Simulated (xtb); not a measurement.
# BH3Cl− (SMILES [H][B-]([H])([H])Cl), step by step

Aim: a geometry optimisation (GFN1-xTB), then vibrational wavenumbers of BH3Cl−. 

The results are computed with xtb 6.7.1.

7 further runs of the same task are left out: 7 set aside as unsound or not needed.

## 1. The structure to begin with

The species is BH3Cl− (5 atoms), meant as a singlet with charge -1. SMILES: `[H][B-]([H])([H])Cl`. Geometry: relaxed at GFN2-xTB. The run starts from this shape.

Bond lengths: B1–Cl2 1.875 Å, B1–H3 1.207 Å, B1–H4 1.208 Å, B1–H5 1.207 Å. Angles: Cl2–B1–H3 106.7°, Cl2–B1–H4 106.7°, Cl2–B1–H5 106.7°, H3–B1–H4 112.1°, H3–B1–H5 112.2°, H4–B1–H5 112.1°.

## 2. A structure relaxation at GFN1-xTB (run 1)

Input file struc.xyz:

```xyz
5
[BClH3]-
B     -0.00128     0.00163    -0.16701
Cl     0.01360    -0.02114     1.70733
H      1.15230     0.01138    -0.52224
H     -0.58664     1.00570    -0.49700
H     -0.57798    -0.99758    -0.52108
```

Command:

```bash
$ xtb struc.xyz --gfn 1 --opt tight -c -1 --molden > out.txt 2> xtb.err
```

Output:

```text
* xtb version 6.7.1
[...]
          :  # basis functions                  20          :
[...]
          :  # electrons                        14          :
[...]
          :  Hamiltonian                  GFN1-xTB          :
[...]
          :  net charge                         -1          :
          :  unpaired electrons                  0          :
[...]
   *** convergence criteria satisfied after 9 iterations ***
[...]
   *** GEOMETRY OPTIMIZATION CONVERGED AFTER 6 ITERATIONS ***
[...]
   *** convergence criteria satisfied after 3 iterations ***
[...]
         ::                     SUMMARY                     ::
         :::::::::::::::::::::::::::::::::::::::::::::::::::::
         :: total energy              -7.501626659258 Eh    ::
         :: gradient norm              0.000388723557 Eh/a0 ::
         :: HOMO-LUMO gap              7.608086956648 eV    ::
         ::.................................................::
         :: SCC energy                -7.533776529681 Eh    ::
         :: -> electrostatic           0.109304090526 Eh    ::
         :: repulsion energy           0.033011486043 Eh    ::
         :: dispersion energy         -0.000861615619 Eh    ::
         :: halogen bond corr.         0.000000000000 Eh    ::
         :: add. restraining           0.000000000000 Eh    ::
         :: total charge              -1.000000000000 e     ::
         :::::::::::::::::::::::::::::::::::::::::::::::::::::
[...]
         7        2.0000           -0.2185414              -5.9468 (HOMO)
         8                          0.0610507               1.6613 (LUMO)
[...]
     #   Z sym  total        # sym  WBO       # sym  WBO       # sym  WBO
 ---------------------------------------------------------------------------
     1   5 B    3.496 --     3 H    0.969     5 H    0.969     4 H    0.969
                             2 Cl   0.589
     2  17 Cl   0.614 --     1 B    0.589
     3   1 H    0.989 --     1 B    0.969
     4   1 H    0.989 --     1 B    0.969
     5   1 H    0.989 --     1 B    0.969
 ---------------------------------------------------------------------------
[...]
          | TOTAL ENERGY               -7.501626659258 Eh   |
          | GRADIENT NORM               0.000388723557 Eh/α |
          | HOMO-LUMO GAP               7.608086956648 eV   |
           -------------------------------------------------
[...]
```

Standard error:

```text
normal termination of xtb
```

It also wrote xtbopt.xyz:

```text
5
 energy: -7.501626659258 gnorm: 0.000388723557 xtb: 6.7.1
B           -0.00217090599008        0.00323016756866       -0.21718160381917
Cl           0.01503152667452       -0.02356427951953        1.81409391054508
H            1.15927310603973        0.01191311561947       -0.54053282847467
H           -0.59022773446099        1.01207765226618       -0.51710696306031
H           -0.58190599226319       -1.00366665593478       -0.53927251519092
```

Run time: 0.048 s. Hardware: 1 thread of Intel Xeon Platinum 8488C (Sapphire Rapids), shared host.

The path in brief:

```csv
step,energy from the first frame kept (eV)
0,0.0000
1,-0.0579
2,-0.1054
3,-0.1138
4,-0.1156
5,-0.1156
```

After the run. Bond lengths: B1–Cl2 2.032 Å, B1–H3 1.206 Å, B1–H4 1.206 Å, B1–H5 1.206 Å. Angles: Cl2–B1–H3 105.1°, Cl2–B1–H4 105.3°, Cl2–B1–H5 105.1°, H3–B1–H4 113.4°, H3–B1–H5 113.4°, H4–B1–H5 113.4°.

## 3. The harmonic vibrations at GFN1-xTB (run 2)

Input file .CHRG:

```
-1
```

Input file .UHF:

```
0
```

Input file start.xyz:

```xyz
5
BClH3
B     -0.00217     0.00323    -0.21718
Cl     0.01503    -0.02356     1.81409
H      1.15927     0.01191    -0.54053
H     -0.59023     1.01208    -0.51711
H     -0.58191    -1.00367    -0.53927
```

Command:

```bash
$ xtb start.xyz --molden --gfn1 --hess | tee start.out
```

Output:

```text
* xtb version 6.7.1
[...]
[WARNING] Please study the warnings concerning your input carefully
-1- prog_main_parseArguments: The use of '--gfn1' is discouraged, please use '--gfn 1' next time
########################################################################
[...]
          :  # basis functions                  20          :
[...]
          :  # electrons                        14          :
[...]
          :  Hamiltonian                  GFN1-xTB          :
[...]
          :  net charge                         -1          :
          :  unpaired electrons                  0          :
[...]
   *** convergence criteria satisfied after 9 iterations ***
[...]
         ::                     SUMMARY                     ::
         :::::::::::::::::::::::::::::::::::::::::::::::::::::
         :: total energy              -7.501626661070 Eh    ::
         :: gradient norm              0.000387007654 Eh/a0 ::
         :: HOMO-LUMO gap              7.608118982882 eV    ::
         ::.................................................::
         :: SCC energy                -7.533776186471 Eh    ::
         :: -> electrostatic           0.109304152399 Eh    ::
         :: repulsion energy           0.033011141150 Eh    ::
         :: dispersion energy         -0.000861615749 Eh    ::
         :: halogen bond corr.         0.000000000000 Eh    ::
         :: add. restraining           0.000000000000 Eh    ::
         :: total charge              -1.000000000000 e     ::
         :::::::::::::::::::::::::::::::::::::::::::::::::::::
[...]
         7        2.0000           -0.2185410              -5.9468 (HOMO)
         8                          0.0610522               1.6613 (LUMO)
[...]
 projected vibrational frequencies (cm⁻¹)
eigval :       -0.00    -0.00    -0.00     0.00     0.00     0.00
eigval :      451.23   858.41   860.03  1137.52  1254.64  1254.93
eigval :     2402.98  2403.07  2408.91
 reduced masses (amu)
   1: 16.18   2:  9.69   3: 34.70   4: 23.99   5: 10.69   6: 19.50   7: 16.96   8:  2.51
   9:  2.51  10:  2.29  11:  1.89  12:  1.89  13:  1.99  14:  1.99  15:  1.10
 IR intensities (km·mol⁻¹)
   1: 11.97   2: 14.04   3:  8.57   4:  4.18   5: 14.75   6: 11.66   7:103.55   8: 16.89
[...]
         ::                  THERMODYNAMIC                  ::
         :::::::::::::::::::::::::::::::::::::::::::::::::::::
         :: total free energy          -7.494932037520 Eh   ::
         ::.................................................::
         :: total energy               -7.501626661070 Eh   ::
         :: zero point energy           0.029688449250 Eh   ::
         :: G(RRHO) w/o ZPVE           -0.022993825700 Eh   ::
         :: G(RRHO) contrib.            0.006694623550 Eh   ::
         :::::::::::::::::::::::::::::::::::::::::::::::::::::
[...]
          | TOTAL ENERGY               -7.501626661070 Eh   |
          | TOTAL ENTHALPY             -7.467724025257 Eh   |
          | TOTAL FREE ENERGY          -7.494932037520 Eh   |
          | GRADIENT NORM               0.000387003518 Eh/α |
[...]
```

Standard error:

```text
normal termination of xtb
```

It also wrote vibspectrum:

```text
$vibrational spectrum
#  mode     symmetry     wave number   IR intensity    selection rules
#                         cm**(-1)      (km*mol⁻¹)        IR
     1                      -0.00         0.00000          -
     2                      -0.00         0.00000          -
     3                      -0.00         0.00000          -
     4                       0.00         0.00000          -
     5                       0.00         0.00000          -
     6                       0.00         0.00000          -
     7        a            451.23       103.55302         YES
     8        a            858.41        16.88710         YES
     9        a            860.03        16.91732         YES
    10        a           1137.52       317.54880         YES
    11        a           1254.64        50.05783         YES
    12        a           1254.93        50.05741         YES
    13        a           2402.98       317.14692         YES
    14        a           2403.07       317.08981         YES
    15        a           2408.91       133.81019         YES
$end
```

Run time: 0.093 s. Hardware: 1 thread of Intel Xeon Platinum 8488C (Sapphire Rapids), shared host.

## 4. Outcome

| quantity | value |
| --- | --- |
| run 1, GFN1-xTB: total energy at the end | -7.50163 Eh |
| run 1, GFN1-xTB: HOMO energy | -5.95 eV |
| run 1, GFN1-xTB: LUMO energy | 1.66 eV |
| run 1, GFN1-xTB: HOMO–LUMO gap | 7.61 eV |
| run 1, GFN1-xTB: dispersion energy | -2.26 kJ/mol |
| run 2, GFN1-xTB: lowest harmonic wavenumber | 451 cm⁻¹ |
| run 2, GFN1-xTB: highest harmonic wavenumber | 2409 cm⁻¹ |
| run 2, GFN1-xTB: zero-point energy | 77.9 kJ/mol |

**Reading.** The optimisation (run 1, GFN1-xTB) took 6 steps and changed the energy by -0.116 eV. Mulliken charges (run 1, GFN1-xTB) run from -0.62 on Cl2 to +0.11 on B1. All 9 modes (run 2, GFN1-xTB) are real, so the shape is a minimum at this level.
